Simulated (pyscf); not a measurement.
Single points on ωB97X-D3(BJ)/def2-SVP structures (PySCF, gas phase).

### Question
PBE/def2-TZVP puts the barrier of HS–Ti(Cl)(Cl)–Cl (SMILES [SH][Ti]([Cl])([Cl])[Cl]) + HCl (SMILES Cl) → H₂S (SMILES S) + Cl–Ti(Cl)(Cl)–Cl (SMILES [Cl][Ti]([Cl])([Cl])[Cl]) (four-centre exchange; singlet surface; S–Ti, Cl–H broken, H–S, Cl–Ti formed) at 0.24 eV and the reaction energy at -0.56 eV, from the separated reactants. What do r²SCAN/def2-TZVP, B3LYP-D3(BJ)/def2-TZVP, ωB97M-D3(BJ)/def2-TZVP give on the same structures?

### Answer
r²SCAN: ΔE‡ = 0.25 eV, ΔE = -0.58 eV; B3LYP-D3(BJ): ΔE‡ = 0.33 eV, ΔE = -0.57 eV; ωB97M-D3(BJ): ΔE‡ = 0.47 eV, ΔE = -0.57 eV. PBE's barrier is close to r²SCAN's and lies within 0.23 eV of the others. Its reaction energy lies within 0.02 eV of all three. On the product side the descent ends in an adduct with a S–Ti contact, 0.35 eV under the separated species and 1.16 eV under the saddle at ωB97X-D3(BJ)/def2-TZVP. What is counted as broken (S–Ti) persists as a longer contact in the product adduct; parting that adduct is a step of its own. At ωB97X-D3(BJ)/def2-TZVP the barrier from the zero used here is 0.29 eV. One saddle was located; it need not be the lowest between these sides.
